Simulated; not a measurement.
Rock-salt RbBr was calculated with PBE (plane waves, PAW).

A relaxed, unreconstructed slab of the (100) face has 8 atoms, two equal faces of 24.571 Å² each and an energy of -24216.0035 eV. A bulk cell of 4 atoms with the same orientation and in-plane k mesh has -12108.1423 eV. Energies are extrapolated to zero smearing.

Settings: plane-wave cutoff 500 eV, 6×6×1 k mesh (along the axes of the cell as run), gaussian smearing 0.02 eV, scalar-relativistic PAW data made under PBE.

Worked out: γ = (E_slab − N E_bulk per atom)/2A = [-24216.0035 − 8 × (-12108.1423/4)]/(2 × 24.571) = 0.0057 eV/Å². With 16.022 J/m² per eV/Å² this is 0.09 J/m², or 0.14 eV per surface cell and face.
